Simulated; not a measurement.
The first iterations of a band of AlFH$_{3}$N (6 atoms, charge 0, multiplicity 1).

Theory: RKS PBE-D4/def2-SVP.

```yaml
movable_images: 9
climbing_image: yes
spring: 5.0 eV/Å²
optimiser: quadratic models (default)
start_path: through a guess of the saddle point
force_threshold: 0.05 eV/Å
iteration_limit: 60
end_points: relaxed
```

Image 0:

```xyz
6
Properties=species:S:1:pos:R:3
Al 0.185 -0.016 0.165
H 0.256 -0.550 1.655
F 1.574 0.566 -0.582
N -1.320 -0.002 -0.774
H -2.224 -0.330 -0.427
H -1.414 0.332 -1.736
```

Image 10:

```xyz
6
Properties=species:S:1:pos:R:3
Al -0.763 -0.459 0.811
H 1.617 0.036 0.866
F 1.322 0.299 0.001
N -1.532 -0.049 -0.779
H -2.526 -0.177 -1.000
H -1.061 0.351 -1.598
```

| iteration | highest image above the first end (eV) | largest band force component (eV/Å) |
| --- | --- | --- |
| 1 | 3.797 | 2.980 |
| 2 | 3.323 | 1.703 |
| 3 | 3.197 | 1.435 |
| 4 | 3.033 | 0.971 |

**Question.** Does the band converge within its limit, and where does its top end?

**Answer.** The forces met the threshold. It ended after 12 iterations with the highest image 2.905 eV above the first end. A vibrational analysis at the climbing image gives one clearly imaginary mode, 1011i cm⁻¹: a first-order saddle point. The orbitals stay closed-shell, which can raise the energy where a bond breaks towards radicals; this wasn't checked here.

The run took 120 s on 1 thread of Arm Neoverse V2, with other jobs on the host, peak memory 0.097 GiB.
